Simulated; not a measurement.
**Lattice constants (Å) in related cells**

A. CrCuO2 (R-3m), parallel moments
B. ScCuO2 (R-3m)

Computed with an electronic-structure code (plane waves, PAW), the program's default PAW set. Each column's cells are at rest at that level. Cells are local rest points, mostly with their start's symmetry. No Hubbard U is applied. Distinct lengths of the conventional cell; for sheets those of the run's cell.

```
system            PBE
------  -------------
A       3.012, 17.112
B       3.244, 17.146
```

With PBE the first length of B exceeds that of A by 0.232 Å.

The program is a first-principles code.
